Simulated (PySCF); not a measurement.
**Spin-rotation constants: `Cc1cnn[nH]1`, C$_{3}$H$_{5}$N$_{3}$**

Molfile (atoms numbered from 1):
```
C3H5N3
     RDKit          3D

 11 11  0  0  0  0  0  0  0  0999 V2000
   -1.4261    0.0960   -0.4275 C   0  0  0  0  0  0  0  0  0  0  0  0
   -0.0076    0.0472   -0.0047 C   0  0  0  0  0  0  0  0  0  0  0  0
    0.9223    1.0226    0.2858 C   0  0  0  0  0  0  0  0  0  0  0  0
    2.0799    0.4219    0.6240 N   0  0  0  0  0  0  0  0  0  0  0  0
    1.9350   -0.8425    0.5648 N   0  0  0  0  0  0  0  0  0  0  0  0
    0.6840   -1.1049    0.1876 N   0  0  0  0  0  0  0  0  0  0  0  0
   -1.7480    1.1302   -0.5102 H   0  0  0  0  0  0  0  0  0  0  0  0
   -1.5563   -0.3904   -1.3943 H   0  0  0  0  0  0  0  0  0  0  0  0
   -2.0607   -0.4119    0.2987 H   0  0  0  0  0  0  0  0  0  0  0  0
    0.8238    2.0878    0.2700 H   0  0  0  0  0  0  0  0  0  0  0  0
    0.3592   -2.0532    0.0800 H   0  0  0  0  0  0  0  0  0  0  0  0
  1  2  1  0
  2  3  2  0
  3  4  1  0
  4  5  2  0
  5  6  1  0
  6  2  1  0
  1  7  1  0
  1  8  1  0
  1  9  1  0
  3 10  1  0
  6 11  1  0
M  END
```

Theory: PySCF 2.14.0, GIAO KT3/pcSseg-1 magnetisability, rotational g tensor and spin-rotation constants, non-relativistic, gas phase. Geometry: GFN2-xTB.

(1) Give the nuclear spin-rotation constants along the inertial axes (H = +C I·J) beside the isotropic shieldings.

(2) How do the rotational constants and the g tensor change when H7, H8, H9, H10, H11 are replaced by deuterium?

Answers

(1) Rotational constants 9.5380, 3.5837, 2.6479 GHz. A star marks the isotopologue with that one atom substituted, in its own axes.
```tsv
atom	isotope	Caa (kHz)	Cbb (kHz)	Ccc (kHz)	mean (kHz)	σ (ppm)
N4	14N	2.064	0.987	0.151	1.067	-88.9
N5	14N	2.272	0.866	0.226	1.121	-102.0
N6	14N	1.060	0.700	0.235	0.665	26.0
H7	1H	-0.760	0.028	-0.283	-0.338	29.2
H8	1H	-0.822	-0.276	-0.046	-0.381	29.2
H9	1H	-0.823	-0.276	-0.046	-0.381	29.2
H10	1H	-0.957	0.411	-0.285	-0.277	24.5
H11	1H	-0.892	0.461	-0.285	-0.239	21.3
C1	13C*	1.213	0.515	0.335	0.688	173.8
C2	13C*	4.051	1.269	0.403	1.907	58.6
C3	13C*	2.884	1.505	0.511	1.634	61.1
```
For the geometry as given, no vibrational averaging.

(2) Constants 7.7890, 3.1225, 2.2925 GHz; g -0.0634, -0.0555, 0.0169, against -0.0776, -0.0625, 0.0205 before.

The PySCF run behind this (11 atoms in its input) needed 16 s of wall time on one thread of Arm Neoverse V1, with a peak memory of 0.46 GiB. The host was shared, so the time is rough.
